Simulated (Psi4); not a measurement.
**AlBH4O (SMILES B[O][AlH2]): mPW1PW91/cc-pVDZ (DKH2, density fitting)**

What is the energy change on altering one bond length of AlBH4O at mPW1PW91/cc-pVDZ (DKH2, density fitting)? 

Program for the calculation: Psi4 1.11.

1 further run of the same task is left out (set aside as unsound or not needed).

**1. Starting point**

The species is AlBH4O (7 atoms), meant as a singlet with charge 0. As SMILES, `B[O][AlH2]`. The shape comes from GFN2-xTB, which is rough for such elements, and wasn't checked as a minimum.

Bond lengths: B1–O2 1.337 Å, O2–Al3 1.663 Å, B1–H4 1.177 Å, B1–H5 1.177 Å, Al3–H6 1.534 Å, Al3–H7 1.534 Å. Angles: B1–O2–Al3 179.9°, O2–B1–H4 119.6°, O2–B1–H5 119.5°, O2–Al3–H6 118.9°, O2–Al3–H7 118.9°, H4–B1–H5 120.9°, H6–Al3–H7 122.3°.

**2. The polarisability at mPW1PW91/cc-pVDZ (DKH2, density fitting)**

File albh4o.dat:

```
memory 1.6 GB

molecule geom {
  B     -1.239790     0.460500    -0.755050
  O     -0.151010     0.055000    -0.092790
  Al     1.203290    -0.447170     0.732080
  H     -1.722060    -0.243360    -1.565440
  H     -1.702020     1.516540    -0.519180
  H      1.819640     0.486770     1.781480
  H      1.791950    -1.828280     0.418900
}

set {
  basis cc-pVDZ
  relativistic dkh
  dkh_order 2
}

result, w = properties("mpw1pw91", properties=['dipole_polarizabilities'], return_wfn=True)
```

The run is started by

```console
psi4 -n 1 albh4o.dat albh4o.out
```

albh4o.out:

```text
[...]
  Running in c1 symmetry.
[...]
  Nuclear repulsion =   86.754310919700998
[...]
  Multiplicity = 1
[...]
  Nalpha       = 15
  Nbeta        = 15
[...]
    Number of basis functions: 66
[...]
   @DF-RKS iter   1:  -345.18460944349766   -6.19020e-01   1.01435e-02 ADIIS/DIIS
[...]
   @DF-RKS iter   7:  -345.36882002805777   -3.80819e-08   4.05871e-07 DIIS
[...]
    Orbital Energies [Eh]
    ---------------------
    Doubly Occupied:
       1A    -56.355312     2A    -19.251598     3A     -6.822997
       4A     -4.231068     5A     -2.751414     6A     -2.746445
       7A     -2.742809     8A     -1.029068     9A     -0.577960
      10A     -0.445111    11A     -0.427466    12A     -0.396725
      13A     -0.396434    14A     -0.330012    15A     -0.280302
[...]
  @DF-RKS Final Energy:  -345.36882002805777
   => Energetics <=
    Nuclear Repulsion Energy =             86.7543109197009983
    One-Electron Energy =                -648.9118324640384117
    Two-Electron Energy =                 241.7248722287363876
    DFT Exchange-Correlation Energy =     -24.9361707124567396
    Empirical Dispersion Energy =           0.0000000000000000
    VV10 Nonlocal Energy =                  0.0000000000000000
    Total Energy =                       -345.3688200280577689
[...]
 Multipole Moments:
 ------------------------------------------------------------------------------------
     Multipole            Electronic (a.u.)      Nuclear  (a.u.)        Total (a.u.)
 ------------------------------------------------------------------------------------
 L = 1.  Multiply by 2.5417464519 to convert [e a0] to [Debye]
 Dipole X            :          0.6225983           -0.2943533            0.3282450
 Dipole Y            :         -0.2332807            0.1114919           -0.1217888
 Dipole Z            :          0.3745074           -0.1760965            0.1984109
 Magnitude           :                                                    0.4024229
[...]
```

Wall time 19 s (1 thread of Intel Xeon Platinum 8259CL at 2.50GHz (Skylake/Cascade Lake), shared host); peak memory 0.51 GiB.

**3. The distorted shape**

File job.dat:

```
memory 1.6 GB

molecule geom {
  B     -1.348695     0.501060    -0.821293
  O     -0.151010     0.055000    -0.092790
  Al     1.203290    -0.447170     0.732080
  H     -1.830965    -0.202800    -1.631683
  H     -1.810925     1.557100    -0.585423
  H      1.819640     0.486770     1.781480
  H      1.791950    -1.828280     0.418900
  units angstrom
}

set {
  basis cc-pVDZ
  relativistic dkh
  dkh_order 2
}

properties("mpw1pw91", properties=['dipole_polarizabilities'])
```

The run is started by

```console
psi4 -i job.dat -o job.out -n 1
```

job.out:

```text
[...]
  Running in c1 symmetry.
[...]
  Nuclear repulsion =   84.447189132614554
[...]
  Multiplicity = 1
[...]
  Nalpha       = 15
  Nbeta        = 15
[...]
    Number of basis functions: 66
[...]
   @DF-RKS iter   1:  -345.18158376116020   -7.38883e-01   9.99687e-03 DIIS/ADIIS
[...]
   @DF-RKS iter   7:  -345.35931546926008   -8.13825e-08   4.50380e-07 DIIS
[...]
    Orbital Energies [Eh]
    ---------------------
    Doubly Occupied:
       1A    -56.346023     2A    -19.248156     3A     -6.851311
       4A     -4.221756     5A     -2.742034     6A     -2.737110
       7A     -2.733638     8A     -0.995037     9A     -0.559700
      10A     -0.451676    11A     -0.410201    12A     -0.388570
      13A     -0.371718    14A     -0.331186    15A     -0.286563
[...]
  @DF-RKS Final Energy:  -345.35931546926008
   => Energetics <=
    Nuclear Repulsion Energy =             84.4471891326145538
    One-Electron Energy =                -644.5309697769157538
    Two-Electron Energy =                 239.6124812025626341
    DFT Exchange-Correlation Energy =     -24.8880160275215516
    Empirical Dispersion Energy =           0.0000000000000000
    VV10 Nonlocal Energy =                  0.0000000000000000
    Total Energy =                       -345.3593154692600820
[...]
 Multipole Moments:
 ------------------------------------------------------------------------------------
     Multipole            Electronic (a.u.)      Nuclear  (a.u.)        Total (a.u.)
 ------------------------------------------------------------------------------------
 L = 1.  Multiply by 2.5417464519 to convert [e a0] to [Debye]
 Dipole X            :          0.4133118           -0.3488771            0.0644347
 Dipole Y            :         -0.1554188            0.1317985           -0.0236203
 Dipole Z            :          0.2471674           -0.2092614            0.0379060
 Magnitude           :                                                    0.0784004
[...]
```

Run time: 18 s. Hardware: 1 thread of Intel Xeon Platinum 8259CL at 2.50GHz (Skylake/Cascade Lake), shared host; peak memory 0.51 GiB.

**4. Outcome**

At mPW1PW91/cc-pVDZ (DKH2, density fitting):

```
                                                         quantity          value
                                        first shape: total energy  -345.36882 Eh
                                       first shape: dipole moment         1.02 D
                                         first shape: HOMO energy       -7.63 eV
                                         first shape: LUMO energy       -1.47 eV
                                       first shape: HOMO–LUMO gap        6.16 eV
                          first shape: mean static polarisability     38.1 bohr³
                                    distorted shape: total energy  -345.35932 Eh
                                   distorted shape: dipole moment         0.20 D
                                     distorted shape: HOMO energy       -7.80 eV
                                     distorted shape: LUMO energy       -1.42 eV
                                   distorted shape: HOMO–LUMO gap        6.38 eV
                      distorted shape: mean static polarisability     39.4 bohr³
energy change with the B1–O2 bond stretched from 1.337 to 1.471 Å       0.259 eV
```

What this shows: With the B1–O2 bond stretched from 1.337 to 1.471 Å the energy rises by 0.26 eV (6.0 kcal/mol). The first shape isn't relaxed at this level, so the change isn't measured from a minimum.
